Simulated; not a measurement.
We consider bcc Cs, described by PBE (plane waves, PAW).

Run with plane-wave cutoff 500 eV, 2×2×2 k mesh, Fermi–Dirac smearing 0.1 eV, cell of 250 sites, scalar-relativistic PAW data made under PBE.

Question: Predict the vacancy formation energy and vacancy formation energy before relaxation.

Answer: 
vacancy formation energy: 0.25 eV
vacancy formation energy before relaxation: 0.32 eV

Note: energies are extrapolated to zero smearing, and mesh and cell size move such values by some hundredths of an eV or more.

Spin–orbit coupling is not included.

Static lattice: no zero-point or thermal effects.

The program is a quantum-chemistry and plane-wave code.
